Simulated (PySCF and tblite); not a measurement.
Values are calculated unless marked as measured or tabulated.
C₅H₁₀O, numbered as in [CH3:1][C@H:2]([OH:3])[CH:4]1[CH2:5][CH2:6]1.

Level: B3LYP-D3(BJ)/def2-TZVP (IEF-PCM, chloroform)//GFN2-xTB, thermal terms from GFN2-xTB, symmetry numbers and mirror pairs counted. Conformers within 2.5 kcal/mol (GFN2-xTB free energy) were kept, 4 at most. GIAO shieldings: B3LYP/pcSseg-1 (IEF-PCM, chloroform). Shifts are against TMS (¹H), TMS (¹³C) at the same level; of two unlike H on one atom, a is the less shielded. Programs: PySCF with density fitting and tblite.

List the conformer-averaged shifts at 298.15 K.

¹H: 3.12 (H2, 1H), 1.34 (H1, 3H), 0.78 (H4, 1H), 0.51 (H6a, 1H), 0.47 (H5a, 1H), 0.24 (H6b, 1H), 0.09 (H5b, 1H) ppm. ¹³C: 81.6 (C2), 25.4 (C1), 23.8 (C4), 5.6 (C6), 3.4 (C5) ppm.

How do the conformers differ?

Torsions listed: C1–C2–O3–H3, O3–C2–C4–C5.
```
conformer        shape  weight %
        1  -172°, 154°      81.1
        2    52°, 157°      14.2
        3   -66°, -80°       2.5
        4    -59°, 27°       2.2
```

| signal | 1 | 2 | 3 | 4 | average |
| --- | --- | --- | --- | --- | --- |
| H1 | 1.36 | 1.35 | 0.80 | 1.28 | 1.34 |
| H2 | 3.05 | 3.14 | 4.38 | 4.12 | 3.12 |
| H4 | 0.77 | 0.76 | 1.28 | 0.90 | 0.78 |
| H5a | 0.49 | 0.45 | 0.26 | 0.40 | 0.47 |
| H5b | 0.07 | 0.03 | 0.38 | 0.61 | 0.09 |
| H6a | 0.50 | 0.58 | 0.49 | 0.33 | 0.51 |
| H6b | 0.23 | 0.36 | 0.15 | 0.04 | 0.24 |
| C1 | 24.9 | 28.5 | 19.2 | 27.8 | 25.4 |
| C2 | 82.1 | 82.0 | 74.1 | 71.2 | 81.6 |
| C4 | 24.3 | 21.8 | 22.2 | 21.0 | 23.8 |
| C5 | 3.6 | 3.1 | -0.7 | 2.4 | 3.4 |
| C6 | 5.5 | 7.2 | 4.4 | -0.9 | 5.6 |

Which signal moves most, for its nucleus, between 250 and 350 K through the change of populations alone?

H2: 3.09 ppm at 250 K, 3.12 ppm at 298.15 K, 3.15 ppm at 350 K.

H on N, O and S are left out: they exchange, and hydrogen bonds move them by several ppm. Shifts are unscaled: against experiment ¹³C can be off by 15 ppm or more and ¹H by 0.8 ppm. For its torsions the set is small; conformers may be missing.

Run time: the calculation behind this (16 atoms in its input) took 1.7 min of wall time on one thread of AMD EPYC 9R45. The host was shared with other jobs, which can slow a run.
